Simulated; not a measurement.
The input, for the program:

```yaml
crystal:
  periodic: [false, false, false]
  atoms:
    - {symbol: Al, position_ang: [0.000000, 0.000000, 0.852193]}
    - {symbol: C, position_ang: [0.000000, 0.000000, -2.180807]}
    - {symbol: H, position_ang: [0.000000, 1.398998, 1.587168]}
    - {symbol: H, position_ang: [0.000000, -1.398998, 1.587168]}
basis:
  gaussian: {orbitals: 6-31G}
magnetization: {spin_polarized: false, initial_magnetization: 3}
correlation: {active_space: {window: {electrons: 5, orbitals: 5}, states: [{multiplicity: 4, weights: [1, 1]}], root: 5}}
```

```sh
$ dft run in.yaml --threads 1 --pin off --events-out ev --progress --plain --max-ram 2393MiB
```

One thing in this input was set wrong on purpose, beside settings that are merely unusual. What is the gravest fault, and what does the program do?

Root beyond the states. How the run ends: refused.
```
Error: the active space averages no state 5, counted from zero
```

Cost: the run behind this (4 atoms in its input) lasted 0.03 s of wall time on one thread of Arm Neoverse N1. The host was shared with other jobs. The program was a development build.
